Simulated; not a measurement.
C2H4N2 can be A, `N=C=CN`, or B, `C=NC=N`.

Isolated molecules relaxed with PBE0-D4/def2-TZVP; ΔE leaves out vibrations. CCSD(T)/CBS adds triple-zeta CCSD(T) − MP2 to the extrapolated MP2 energy (def2 sets, frozen cores). DFT in def2-TZVPP. B3LYP here is the variant with VWN-RPA as its local correlation; programs differ in this. One conformer a species, not always the lowest.

(1) Which isomer does CCSD(T)/CBS put lower? Give the gap. (An estimate is asked.)

(2) Give E(B) − E(A) in kcal/mol with LDA (SPW92), B3LYP, PBE0-D4, CCSD/def2-TZVPP, CCSD(T)/def2-SVP, r2SCAN-D4, HF/def2-TZVPP. (An estimate is asked.)

(3) Does the order hold for the free energy at 298.15 K (harmonic terms from PBE0-D4)? (Estimate.)

Largest T1 diagnostic: 0.014.

Results:

(1) The program gave: B, by 11.8 kcal/mol.

(2) The program gave: LDA (SPW92) -5.1, B3LYP -9.5, PBE0-D4 -8.4, CCSD/def2-TZVPP -12.6, CCSD(T)/def2-SVP -16.1, r2SCAN-D4 -8.4, HF/def2-TZVPP -14.5. None reverses the order clearly.

(3) The program gave: Yes: G(B) − G(A) = -11.5 kcal/mol, for one conformer each.

From BLYP to BHLYP (50 % exact exchange), in def2-TZVPP and without D4, E(B) − E(A) moves by −2.0 kcal/mol. Leaving LDA and LC-ωPBE aside and taking each functional with its dispersion term where it has one, the values, not all of them listed here, spread over 3.5 kcal/mol, from BHLYP-D4 to PBE-D4. LDA lies +2.3 kcal/mol from PBE without D4.

Wall-clock times of runs on species here (8 atoms): LC-wPBE/def2-TZVPP single point (2 runs), 1.9 to 2 s each; PBE-D4/def2-TZVPP single point (2 runs), 2 to 2.6 s each; r2SCAN-D4/def2-TZVPP single point (2 runs), 3.5 to 3.8 s each; PBE0-D4/def2-TZVP vibrational analysis (2 runs), 73 to 77 s each. They ran on 2 threads of Arm Neoverse V1 (where recorded). Some hosts were shared, so the times are rough. The program was a development build.
